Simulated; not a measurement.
Input file:

```yaml
crystal:
  periodic: [false, false, false]
  atoms:
    - {symbol: Hf, position_ang: [0.000000, 0.000000, 0.000000]}
    - {symbol: H, position_ang: [0.000000, 0.000000, 4.945000]}
basis:
  gaussian: {orbitals: def2-mTZVP}
magnetization: {spin_polarized: false, initial_magnetization: 1}
correlation: {active_space: {window: {electrons: 1, orbitals: 8}}}
multiplicity: 3
```

```sh
$ dft run in.yaml --threads 1 --pin off --events-out ev --progress --plain --max-ram 2393MiB
```

Question: One thing in this input was set wrong on purpose, beside settings that are merely unusual. What is the gravest fault, and what does the program do?

Answer: Unknown input key. How the run ends: refused.
```
Error: YAML parse error: error: line 10 column 1: unknown field `multiplicity`, expected one of crystal, accuracy, basis, kpoints, hamiltonian, magnetization, projection, total_charge, correlation, batch, efield, external_charges, scf, relax, neb, saddle, md, ramp, phonons, dielectric, real_time, elastic, magnetic_configurations, gw, evaluate, workflow, output, checkpoint, execution
  --> <input>:10:1
   |
 8 | magnetization: {spin_polarized: false, initial_magnetization: 1}
 9 | correlation: {active_space: {window: {electrons: 1, orbitals: 8}}…
10 | multiplicity: 3
   | ^ unknown field `multiplicity`, expected one of crystal, accuracy, basis, kpoints, hamiltonian, magnetization, projection, total_charge, correlation, batch, efield, external_charges, scf, relax, neb, saddle, md, ramp, phonons, dielectric, real_time, elastic, magnetic_configurations, gw, evaluate, workflow, output, checkpoint, execution
```

Cost: the calculation behind this (2 atoms in its input) lasted 0.03 s of wall time on one thread of Arm Neoverse V2. The host was shared, so the time is rough. The program was a development build.
